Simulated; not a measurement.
Input for the program: R-SVWN5/def2-TZVPPD on H2O (SMILES O). Files ending in .json are basis or fitting sets from the Basis Set Exchange.

Input:
```yaml
crystal:
  periodic: [false, false, false]
  atoms:
    - {symbol: O, position_ang: [0.27258377, -0.06742873, -0.14027759]}
    - {symbol: H, position_ang: [0.04932037, -0.00882838, 0.80924720]}
    - {symbol: H, position_ang: [-0.56640305, -0.01017166, -0.60626815]}
basis:
  gaussian:
    orbitals: def2-TZVPPD.json
hamiltonian:
  xc: {name: SVWN5}
scf: {lower_state_search: off}
```

The log:

```
WARN dft: RAYON_NUM_THREADS=2 ignored (pool sized by the plan → 2); use --threads N
Functional definition: SVWN5
these checks for a lower state are left out or cut short: stability, starts, cluster_reference, orbital_swaps, neighbouring_geometries, increment
integrals: 0.01 GiB planned
302 factors; their error is unknown
mean field: 0.11 GiB planned
mean field evaluation 1: about -2059.8256 eV, gradient 6.0e1 eV
mean field evaluation 2: about -2030.0768 eV, gradient 1.3e2 eV
mean field evaluation 4: about -2065.5601 eV, gradient 1.1e0 eV
mean field evaluation 8: about -2065.5595 eV, gradient 1.2e-2 eV
mean field -2065.55947317 eV, -75.9079105526 hartree, gradient 5.9e-6 eV, S^2 0.000000; 0 other end points of the search recorded, 0 dependent functions left out
reference -2065.55951087 eV, -75.9079119380 hartree; 5, 5 occupied and 69, 69 virtual orbitals, 302 factors
Total energy: -2065.55951087 eV, -75.9079119380 hartree
Checks for a lower state left out: stability, starts, cluster_reference, orbital_swaps, neighbouring_geometries, increment
```

Self-consistency was reached.

Cost: roughly 0.21 core-seconds.
